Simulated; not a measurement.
in.yaml

```yaml
crystal:
  periodic: [false, false, false]
  atoms:
    - {symbol: Si, position_ang: [0.000000, 0.000000, 0.000000]}
    - {symbol: H, position_ang: [0.000000, 0.000000, 1.942000]}
basis:
  gaussian: {orbitals: aug-cc-pVDZ, point_charges: [{charge: 0.50, position_ang: [3.699, -0.865, -0.453]}]}
total_charge: -1
magnetization: {spin_polarized: true, initial_magnetization: 0}
hamiltonian: {xc: hf, pseudopotentials: {relativity: none}}
scf: {lower_state_search: full}
output: {orbitals: {seedname: orbitals}}
```

```sh
$ dft run in.yaml --threads 1 --pin off --events-out ev --progress --plain --max-ram 2393MiB
```

The program prints:

```
363 factors; integrals over basis functions are off by at most 1.1e-3 eV
mean field evaluation 1: about -7875.1866 eV, gradient 9.6e0 eV
mean field evaluation 2: about -7875.1817 eV, gradient 9.6e0 eV
mean field evaluation 4: about -7876.9080 eV, gradient 1.0e0 eV
mean field evaluation 8: about -7876.9343 eV, gradient 5.5e-3 eV
mean field evaluation 16: about -7876.9275 eV, gradient 3.7e-1 eV
mean field evaluation 32: about -7877.2733 eV, gradient 1.2e0 eV
mean field evaluation 64: about -7877.6515 eV, gradient 8.7e-1 eV
mean field evaluation 96: about -7875.3944 eV, gradient 7.1e0 eV
mean field evaluation 128: about -7877.6762 eV, gradient 5.2e-2 eV
mean field evaluation 160: about -7876.9317 eV, gradient 2.4e-1 eV
mean field evaluation 192: about -7871.3551 eV, gradient 6.9e0 eV
mean field evaluation 224: about -7873.0726 eV, gradient 4.1e0 eV
mean field -7877.67666829 eV, -289.4992778787 hartree, gradient 7.4e-6 eV, S^2 1.007893; 10 other end points of the search recorded, 0 dependent functions left out
reference -7877.67666829 eV, -289.4992778787 hartree; 8, 8 occupied and 28, 28 virtual orbitals, 363 factors
Total energy: -7877.67666829 eV, -289.4992778787 hartree
```

Ran on 1 thread of Arm Neoverse V1, shared host: 0.84 s wall, 0.14 GiB peak host memory.
